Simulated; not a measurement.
Program: an electronic-structure code.

The input (input.yaml):

```yaml
crystal:
  periodic: [false, false, false]
  atoms:
    - { symbol: C, position_ang: [-0.185602, -0.15787, -1.910733] }
    - { symbol: O, position_ang: [0.733063, -0.204363, -1.23209] }
    - { symbol: H, position_ang: [-1.190473, -1.476234, 1.34454] }
    - { symbol: H, position_ang: [-1.833263, -1.118565, 1.084962] }
basis:
  gaussian: { orbitals: def2-SVP }
hamiltonian:
  xc: pbe
md:
  timestep: 0.5
  n_steps: 25
  ensemble: nve
  temperature: 1000.0
  initial_velocities: maxwell_boltzmann
  seed: 407431
  friction: 0.01
scf:
  lower_state_search: "off"
```

Command:

```bash
$ dft run input.yaml --threads 1 --pin off --max-ram 2048MiB --backend cpu --events-out ev --progress --plain --runs-dir out
```

Q: What does the program answer?

A: The program refused the input.

```
Error: invalid value for `md.friction`: only applies to ensemble: nvt_langevin or npt_langevin — drop it or switch ensemble
```

The PBE/def2-SVP dynamics run behind this (4 atoms in its input) lasted 0.03 s of wall time on one thread of Arm Neoverse V1. The host was shared with other jobs. The program was a development build.
